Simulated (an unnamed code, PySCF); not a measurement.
C2H4O2 (SMILES CC(=O)O): values from several kinds of calculation

**Molecular properties.** Highest occupied level: -12.43 eV (HF/def2-TZVPD, PySCF) [1]. Highest occupied level: -6.50 eV (PBE/def2-TZVPD, PySCF) [1]. Highest occupied level: -10.67 eV (ωB97X/def2-TZVPD, PySCF) [1]. Orbital gap: 13.97 eV (HF/def2-TZVPD, PySCF) [1]. Orbital gap: 5.44 eV (PBE/def2-TZVPD, PySCF) [1]. Orbital gap: 12.33 eV (ωB97X/def2-TZVPD, PySCF) [1]. Atomisation energy: 804.7 kcal/mol (CCSD(T)/CBS(cc-pVTZ,cc-pVQZ) + [CCSDT(Q) - CCSD(T)]/cc-pVDZ + core + X2C, the unnamed code) [2]. Atomisation energy De: 3358.0 kJ/mol (RI-MP2/CBS(aug-cc-pVTZ,aug-cc-pVQZ)+[CCSD(T)-MP2]/aug-cc-pVTZ, the unnamed code) [3].

[1] gas phase, geometry PBE0-D3(BJ)/def2-SVP. [2] electronic, to ground-state atoms. No spin-orbit coupling. [3] geometry B3LYP-D3(BJ)/def2-TZVP (unnamed code). Frozen core, no spin-orbit coupling.

Levels differ between rows, so values are not all on one footing.
